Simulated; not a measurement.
This script makes vertical energies of changing the electron count of CH3FO3, SMILES OC(O)(O)F with the Python package of the program (0.2.0).

`ip_ch3fo3.py`:
```python
import dft as az

BASIS = "cc-pVDZ"
XC = "hf"


def single_point(molecule, charge=0, unpaired=0):
    calc = molecule.calculation().basis(gaussian=BASIS).functional(XC)
    if charge:
        calc = calc.charge(charge)
    if unpaired:
        calc = calc.spin("collinear", total=unpaired)
    return calc.run(threads=1, backend="cpu").report["free_energy_ev"]

GEOMETRY = """
O    -0.87340    0.68830    0.67930
C    -0.02440   -0.03380   -0.06000
O     1.15300   -0.22300    0.58330
O    -0.50410   -1.21560   -0.48940
F     0.27470    0.68840   -1.17600
H    -1.05920    1.50270    0.07190
H     1.83700    0.18530   -0.01850
H    -0.71140   -1.64950    0.35360
"""

geometry = az.Crystal.molecule()
for line in GEOMETRY.strip().splitlines():
    symbol, *xyz = line.split()
    geometry = geometry.atom(symbol, [float(v) for v in xyz])

parent = single_point(geometry, 0, 0)
cation = single_point(geometry, 1, 1)
print(f"E(N)   = {parent:.5f} eV")
print(f"E(N-1) = {cation:.5f} eV  (1 unpaired)")
print(f"vertical ionisation energy {cation - parent:.3f} eV")
```

What does it cost to change the electron count at this fixed geometry?

At this unrelaxed geometry removing an electron costs 10.82 eV.

The output:

```console
$ python ip_ch3fo3.py
E(N)   = -9895.88563 eV
E(N-1) = -9885.06845 eV  (1 unpaired)
vertical ionisation energy 10.817 eV
```

Notes:
- Total energies depend on the basis set; only differences at equal settings carry meaning.
- The geometry is a force-field or estimated start, not a minimum of this method, and the basis set is short of its limit. All parts are taken at fixed geometry, without zero-point energy. At an unrelaxed start these energies can be a whole eV from those at the minimum, and a small affinity can change sign.
- Hartree-Fock leaves correlation out, so bond, atomisation and ionisation energies come out well too low.
- Hardware and time: 6.1 s on 1 thread of Intel(R) Xeon(R) Platinum 8488C (Sapphire Rapids), with other jobs on the host, peak memory 0.24 GiB.
